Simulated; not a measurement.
Question: Name a neutral molecule of C, O and H with HOMO–LUMO gap (PBE/def2-TZVPP) between 5.95 and 6.25 eV and LUMO energy (PBE/def2-TZVPP) between 0.00 and 0.30 eV (PBE0-D4/def2-TZVP geometry).

Answer: `CC(C)CO` (6.25 eV, 0.15 eV); `C#COC` (6.00 eV, 0.24 eV); `OC1CCCC1` (5.98 eV, 0.01 eV); `CCC(C)(C)O` (6.19 eV, 0.10 eV). Other molecules can fit too; these were computed, each in one conformer that needn't be the lowest.

Wall time of a run on species here: PBE0-D4/def2-TZVP vibrational analysis, 1.7 min. It ran on one NVIDIA H100 GPU, with 2 threads of AMD EPYC 7R13. Shared host and GPU; development build.
